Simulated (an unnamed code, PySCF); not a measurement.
Pair of molecules: H2O (SMILES O) (first 3 atoms) with C2H2 (SMILES C#C); geometry from B3LYP-D3(BJ)/def2-TZVP, rigid monomers moved along the line of their centres of mass till O1···H6 is 3.88 Å.
(charge 0, multiplicity 1):
```xyz
7

O      0.0845    -0.3113    -0.1099
H      0.9437    -0.1383    -0.5090
H     -0.5401     0.2448    -0.5874
C     -0.1234    -0.0243     4.8203
C     -0.1566     0.1212     6.0093
H     -0.0921    -0.1476     3.7583
H     -0.1872     0.2461     7.0639
```

Counterpoise-corrected where a basis set is named; no monomer relaxation. Rows marked so take none.

Rows in 6-31G* carry no dispersion term and start afresh at each structure (6-31G* with six Cartesian d functions).

Programs: unnamed code; PySCF for 6-31G* rows. Each number belongs to the level named beside it.

Estimate the interaction energy that PBE/def2-TZVPPD returns for this input.

-29 meV
